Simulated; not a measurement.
Cost against result

Saddle point of C2F4, singlet (C₂F₄ (FC(F)=C(F)F) → C₂F₄ (FC(F)=C(F)F); bonds formed: F1–C5, C2–F4; bonds broken: F1–C2, F4–C5), PBE0-D4/def2-TZVP structure:

```
6
angstrom
F 0.8451 -1.4503 0.2511
C 0.1632 -0.0099 -0.5968
F 0.4921 -0.0297 -1.7960
F -0.8451 1.4490 -0.2591
C -0.1647 0.0099 0.6005
F -0.4907 0.0309 1.8000
```

Barriers are electronic and count from the start structure reached by relaxing down the imaginary mode.

Basis: as named in each row; cores frozen in the correlated methods. B3LYP uses VWN-RPA correlation. Extrapolation: Hartree–Fock as exp(−7.88 √X), correlation as X^−2.97.

Times are rough, for one single point on 4 threads of a shared host (Arm Neoverse N1).

The estimate by CCSD(T) at an estimated basis limit (MP2 extrapolated from triple and quadruple zeta, plus CCSD(T) − MP2 in triple zeta) is 540.2 kJ/mol.

```tsv
method	basis	time (s)	barrier (kJ/mol)	method less estimate
HF	STO-3G	under 1	1011.1	470.9
PBE-D4	STO-3G	under 1	566.2	26.0
SPW92	def2-SVP	under 1	525.8	-14.4
B3LYP-D4	6-31G	under 1	496.7	-43.6
PBE-D4	def2-SVP	under 1	504.6	-35.6
SPW92	def2-TZVPP	under 1	489.0	-51.2
PBE0-D4	def2-SVP	1	570.8	30.6
PBE-D4	def2-TZVPP	2	470.2	-70.1
BLYP-D4	def2-TZVPP	2	455.7	-84.5
BHLYP-D4	def2-TZVPP	2	581.7	41.5
B3LYP-D4	def2-TZVPP	2	512.8	-27.4
PBE0-D4	def2-TZVPP	2	537.7	-2.5
CAM-B3LYP-D4	def2-TZVPP	3	539.6	-0.6
r2SCAN-D4	def2-TZVPP	4	500.9	-39.3
wB97M-V	def2-SVP	4	572.4	32.1
r2SCAN0-D4	def2-TZVPP	4	553.6	13.4
B2PLYP	def2-TZVPP	4	520.7	-19.6
RPA on PBE	def2-TZVPP	4	523.4	-16.8
PBE-QIDH	def2-TZVPP	5	566.2	26.0
CCSD(T)	def2-SVP	6	587.2	47.0
wB97X-V	def2-TZVPP	6	546.6	6.4
B97M-V	def2-TZVPP	6	516.4	-23.9
wB97M-V	def2-TZVPP	7	535.4	-4.8
MP2	def2-QZVPP	15	539.0	-1.2
CCSD(T)	def2-TZVPP	120	550.5	10.3
```

All methods are single points on the PBE0-D4 structures.

The T1 diagnostic stays at or below 0.021.
